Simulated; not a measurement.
A run for the program: R-CCSD(T)/cc-pVQZ on CH3NO (SMILES NC=O).

Input:
```yaml
crystal:
  periodic: [false, false, false]
  atoms:
    - {symbol: N, position_ang: [-0.69349052, -0.03135274, -0.00925757]}
    - {symbol: C, position_ang: [0.66123218, 0.03381482, 0.00803266]}
    - {symbol: O, position_ang: [1.30815619, 1.04397940, -0.14519263]}
    - {symbol: H, position_ang: [-1.22696892, 0.80978338, -0.15881040]}
    - {symbol: H, position_ang: [-1.17580168, -0.90221097, 0.12458404]}
    - {symbol: H, position_ang: [1.12687273, -0.95401390, 0.18064390]}
basis:
  gaussian:
    orbitals: cc-pVQZ
magnetization: {spin_polarized: false}
correlation: {method: ccsd_t, electrons: outside_noble_gas}
scf: {lower_state_search: off}
```

It printed:

```
WARN dft: RAYON_NUM_THREADS=1 ignored (pool sized by the plan → 1); use --threads N
Functional definition: HF
these checks for a lower state are left out or cut short: stability, starts, cluster_reference, orbital_swaps, neighbouring_geometries, increment
integrals: 1.69 GiB planned
1516 factors; integrals over basis functions are off by at most 1.0e-3 eV
mean field: 0.78 GiB planned
mean field evaluation 1: about -4595.9847 eV, gradient 4.0e1 eV
mean field evaluation 2: about -4595.9854 eV, gradient 4.0e1 eV
mean field evaluation 4: about -4599.0758 eV, gradient 4.1e0 eV
mean field evaluation 8: about -4599.1287 eV, gradient 4.0e-1 eV
mean field -4599.13029193 eV, -169.0149208260 hartree, gradient 2.7e-6 eV, S^2 0.000000; 0 other end points of the search recorded, 0 dependent functions left out
3 core orbitals not correlated
reference -4599.13029193 eV, -169.0149208260 hartree; 9, 9 occupied and 243, 243 virtual orbitals, 1516 factors
second order -17.62498586 eV of doubles, -0.00000000 eV of singles
coupled cluster: 2.18 GiB planned
cycle   1  -17.21648819 eV  change    4.1e-1 eV  update   9.8e-2
cycle   2  -17.64376925 eV  change   -4.3e-1 eV  update   3.2e-2
cycle   3  -17.75514724 eV  change   -1.1e-1 eV  update   1.6e-2
cycle   4  -17.74262949 eV  change    1.3e-2 eV  update   4.7e-3
cycle   5  -17.73862096 eV  change    4.0e-3 eV  update   2.1e-3
cycle   6  -17.73975936 eV  change   -1.1e-3 eV  update   6.9e-4
cycle   7  -17.73949113 eV  change    2.7e-4 eV  update   2.2e-4
cycle   8  -17.73932428 eV  change    1.7e-4 eV  update   7.0e-5
cycle   9  -17.73933212 eV  change   -7.8e-6 eV  update   2.8e-5
cycle  10  -17.73934203 eV  change   -9.9e-6 eV  update   1.0e-5
perturbative correction -0.78092191 eV, -0.0286983507 hartree
Total energy: -4617.65055587 eV, -169.6955279722 hartree
Checks for a lower state left out: stability, starts, cluster_reference, orbital_swaps, neighbouring_geometries, increment
```

The run converged.

Cost: about 12 core-minutes (a rough figure).
